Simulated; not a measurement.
Results of r²SCAN+rVV10 (PAW) for ZnGeN2 (Pna2₁, No. 33).

Settings: plane-wave cutoff 560 eV, 6×6×8 k mesh (along the axes of the cell as run), Fermi–Dirac smearing 0.01 eV, scalar-relativistic PAW data made under PBE.

Cell (relaxed at this level):

Space group Pna2₁ (No. 33); a = 5.4333 Å, b = 6.4091 Å, c = 5.1768 Å, α = β = γ = 90.00°

```csv
atom,site,symmetry,x,y,z
Ge,4a,1,0.0768,0.1254,0.0000
Zn,4a,1,0.4165,0.1246,0.4993
N,4a,1,0.0975,0.6401,0.3918
N,4a,1,0.0664,0.1103,0.3589
```

What does this level give for the band gap?


band gap: 2.30 eV (on the SCF k mesh)

Spin–orbit coupling is not included.

Computed values are for the static lattice.
